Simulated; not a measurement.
Born–Oppenheimer molecular dynamics of BH7NP (10 atoms, charge 0, multiplicity 1). It starts at the highest image of a converged band. Of that band: Neighbouring images differ by up to 1.6 eV, so the band resolves the path poorly. A vibrational analysis at the climbing image gives one clearly imaginary mode, 1234i cm⁻¹: a first-order saddle point.

Theory: RKS r2SCAN/6-31G*.

* ensemble: NVE (velocity Verlet)
* time step: 0.5 fs
* steps asked: 200
* starting velocities drawn for: 100 K
* seed: 6771

Frames 1 fs apart, positions in Å, forces in eV/Å.

Velocities at 15 fs (Å/ps):

```
B 0.01 1.17 -1.39
N -2.35 1.30 -1.59
H 3.41 2.69 6.64
H 2.64 9.42 -8.85
H 0.69 6.76 2.09
H -1.28 -11.55 11.28
P 0.75 -0.37 0.19
H -6.57 -9.26 0.03
H -0.56 -3.95 -1.48
H 11.27 -13.26 21.48
```

```xyz
10
Properties=species:S:1:pos:R:3:forces:R:3 time_fs=15 energy_less_start_eV=0.017 T=84
B 0.028 0.170 0.349 -0.50 0.57 0.04
N -0.042 -0.179 1.897 0.15 0.12 -0.59
H -0.756 -0.871 2.088 -0.16 0.07 0.22
H 0.844 -0.440 2.323 -0.06 0.24 0.05
H 1.111 0.195 -0.155 0.13 0.01 0.05
H -0.907 -0.272 -0.262 0.07 -0.09 -0.04
P -0.533 2.326 0.314 0.08 -0.28 -0.12
H -1.770 2.518 1.009 0.14 -0.13 -0.03
H 0.267 2.976 1.291 0.05 0.12 0.05
H -0.351 1.081 1.566 0.11 -0.62 0.36
10
Properties=species:S:1:pos:R:3:forces:R:3 time_fs=16 energy_less_start_eV=-0.010 T=110
B 0.028 0.172 0.347 -0.56 0.69 -0.09
N -0.044 -0.177 1.895 0.29 0.35 -0.55
H -0.754 -0.868 2.096 -0.26 0.02 0.23
H 0.847 -0.429 2.314 -0.04 0.22 0.11
H 1.113 0.202 -0.152 0.13 -0.05 0.05
H -0.908 -0.284 -0.251 0.08 -0.08 -0.10
P -0.532 2.325 0.314 -0.03 -0.35 -0.20
H -1.776 2.508 1.009 0.23 -0.14 -0.04
H 0.267 2.973 1.290 0.08 0.13 0.12
H -0.340 1.065 1.589 0.08 -0.78 0.48
10
Properties=species:S:1:pos:R:3:forces:R:3 time_fs=17 energy_less_start_eV=-0.055 T=154
B 0.027 0.174 0.346 -0.58 0.83 -0.29
N -0.046 -0.176 1.893 0.35 0.52 -0.47
H -0.754 -0.865 2.106 -0.28 0.04 0.22
H 0.849 -0.416 2.307 -0.01 0.19 0.17
H 1.115 0.208 -0.150 0.10 -0.12 0.06
H -0.908 -0.297 -0.240 0.09 -0.07 -0.15
P -0.531 2.325 0.314 -0.08 -0.41 -0.32
H -1.779 2.497 1.008 0.27 -0.14 -0.03
H 0.267 2.970 1.290 0.08 0.11 0.16
H -0.327 1.041 1.617 0.05 -0.95 0.66
10
Properties=species:S:1:pos:R:3:forces:R:3 time_fs=18 energy_less_start_eV=-0.128 T=224
B 0.026 0.177 0.344 -0.58 0.99 -0.56
N -0.048 -0.174 1.890 0.34 0.61 -0.35
H -0.756 -0.861 2.118 -0.21 0.14 0.18
H 0.851 -0.402 2.301 0.01 0.16 0.22
H 1.119 0.213 -0.146 0.05 -0.18 0.08
H -0.907 -0.310 -0.232 0.11 -0.06 -0.19
P -0.530 2.324 0.314 -0.06 -0.45 -0.46
H -1.780 2.484 1.008 0.28 -0.15 0.00
H 0.269 2.969 1.291 0.07 0.05 0.18
H -0.314 1.008 1.651 0.00 -1.11 0.89
10
Properties=species:S:1:pos:R:3:forces:R:3 time_fs=19 energy_less_start_eV=-0.238 T=331
B 0.024 0.180 0.342 -0.56 1.15 -0.87
N -0.050 -0.172 1.887 0.32 0.54 -0.17
H -0.761 -0.856 2.132 -0.10 0.29 0.13
H 0.853 -0.386 2.297 0.01 0.13 0.25
H 1.123 0.216 -0.142 0.00 -0.25 0.11
H -0.906 -0.324 -0.225 0.13 -0.05 -0.22
P -0.530 2.323 0.314 0.01 -0.49 -0.63
H -1.779 2.470 1.007 0.24 -0.16 0.06
H 0.271 2.969 1.294 0.04 -0.03 0.18
H -0.301 0.964 1.694 -0.08 -1.14 1.16
10
Properties=species:S:1:pos:R:3:forces:R:3 time_fs=20 energy_less_start_eV=-0.385 T=472
B 0.022 0.185 0.339 -0.54 1.32 -1.17
N -0.051 -0.169 1.885 0.41 0.17 0.04
H -0.766 -0.848 2.147 0.02 0.41 0.08
H 0.855 -0.369 2.296 -0.03 0.07 0.25
H 1.126 0.217 -0.137 -0.05 -0.31 0.12
H -0.903 -0.339 -0.220 0.15 -0.05 -0.24
P -0.529 2.322 0.314 0.13 -0.51 -0.81
H -1.775 2.454 1.006 0.17 -0.17 0.14
H 0.273 2.968 1.299 -0.01 -0.13 0.16
H -0.289 0.910 1.748 -0.25 -0.81 1.43
10
Properties=species:S:1:pos:R:3:forces:R:3 time_fs=21 energy_less_start_eV=-0.533 T=614
B 0.019 0.191 0.335 -0.53 1.45 -1.36
N -0.052 -0.166 1.882 0.70 -0.84 0.20
H -0.772 -0.837 2.162 0.11 0.44 0.04
H 0.857 -0.351 2.297 -0.08 -0.02 0.23
H 1.130 0.216 -0.131 -0.08 -0.35 0.12
H -0.898 -0.353 -0.218 0.17 -0.05 -0.26
P -0.528 2.321 0.313 0.26 -0.55 -0.95
H -1.769 2.437 1.008 0.09 -0.17 0.22
H 0.275 2.966 1.306 -0.06 -0.23 0.13
H -0.279 0.849 1.816 -0.58 0.31 1.63
10
Properties=species:S:1:pos:R:3:forces:R:3 time_fs=22 energy_less_start_eV=-0.634 T=712
B 0.016 0.198 0.330 -0.54 1.53 -1.32
N -0.053 -0.164 1.879 1.18 -2.44 0.15
H -0.776 -0.821 2.179 0.16 0.30 0.02
H 0.858 -0.333 2.301 -0.11 -0.18 0.19
H 1.133 0.210 -0.123 -0.09 -0.36 0.10
H -0.892 -0.369 -0.218 0.18 -0.03 -0.27
P -0.527 2.320 0.312 0.38 -0.61 -1.02
H -1.763 2.419 1.011 0.00 -0.16 0.28
H 0.277 2.962 1.313 -0.10 -0.31 0.09
H -0.275 0.791 1.899 -1.06 2.27 1.78
10
Properties=species:S:1:pos:R:3:forces:R:3 time_fs=23 energy_less_start_eV=-0.755 T=831
B 0.012 0.207 0.323 -0.56 1.58 -1.04
N -0.053 -0.163 1.877 1.43 -3.00 -0.12
H -0.779 -0.802 2.195 0.15 -0.04 0.01
H 0.858 -0.317 2.306 -0.09 -0.40 0.14
H 1.135 0.202 -0.115 -0.08 -0.35 0.07
H -0.884 -0.384 -0.221 0.18 0.01 -0.28
P -0.527 2.318 0.311 0.45 -0.67 -1.00
H -1.756 2.398 1.016 -0.05 -0.16 0.31
H 0.277 2.954 1.322 -0.13 -0.36 0.05
H -0.281 0.754 2.000 -1.30 3.38 1.85
10
Properties=species:S:1:pos:R:3:forces:R:3 time_fs=24 energy_less_start_eV=-0.986 T=1051
B 0.008 0.217 0.316 -0.59 1.59 -0.65
N -0.051 -0.165 1.874 0.94 -0.92 0.16
H -0.781 -0.784 2.211 0.12 -0.48 -0.02
H 0.857 -0.305 2.312 -0.02 -0.63 0.08
H 1.136 0.190 -0.106 -0.06 -0.30 0.03
H -0.875 -0.400 -0.226 0.18 0.06 -0.26
P -0.525 2.317 0.309 0.45 -0.70 -0.95
H -1.750 2.377 1.025 -0.07 -0.15 0.30
H 0.277 2.944 1.331 -0.13 -0.40 0.02
H -0.299 0.748 2.117 -0.82 1.94 1.30
10
Properties=species:S:1:pos:R:3:forces:R:3 time_fs=25 energy_less_start_eV=-1.121 T=1179
B 0.003 0.228 0.308 -0.58 1.58 -0.29
N -0.050 -0.167 1.871 0.03 1.92 1.32
H -0.781 -0.770 2.228 0.12 -0.85 -0.12
H 0.856 -0.299 2.320 0.05 -0.79 -0.02
H 1.136 0.175 -0.097 -0.05 -0.24 0.00
H -0.864 -0.415 -0.234 0.16 0.13 -0.23
P -0.524 2.315 0.308 0.38 -0.73 -0.89
H -1.745 2.353 1.037 -0.04 -0.15 0.25
H 0.275 2.929 1.341 -0.11 -0.42 0.00
H -0.325 0.760 2.247 0.04 -0.43 -0.03
10
Properties=species:S:1:pos:R:3:forces:R:3 time_fs=26 energy_less_start_eV=-1.043 T=1106
B -0.002 0.241 0.300 -0.53 1.50 0.00
N -0.048 -0.167 1.870 -0.73 3.53 2.65
H -0.780 -0.765 2.243 0.21 -1.01 -0.30
H 0.856 -0.301 2.327 0.06 -0.85 -0.14
H 1.136 0.157 -0.087 -0.05 -0.17 -0.02
H -0.851 -0.429 -0.243 0.14 0.19 -0.17
P -0.523 2.313 0.305 0.26 -0.75 -0.82
H -1.740 2.329 1.051 0.02 -0.16 0.18
H 0.272 2.911 1.350 -0.06 -0.43 0.00
H -0.350 0.768 2.376 0.68 -1.87 -1.38
```

Of the whole run (100 fs, mean temperature of the second half 858 K): The conserved energy stayed within 0.82 meV per atom of its start (net change -0.35 meV per atom), so the integration is sound. The kinetic energy rose, since the run started high on the potential surface and went downhill. A run of 0.1 ps of so small a system gives no equilibrium averages. The orbitals stay closed-shell, which can raise the energy where a bond breaks towards radicals; this wasn't checked here.

The run took 11 min on 1 thread of Arm Neoverse V1 (shared host), peak memory 0.12 GiB.
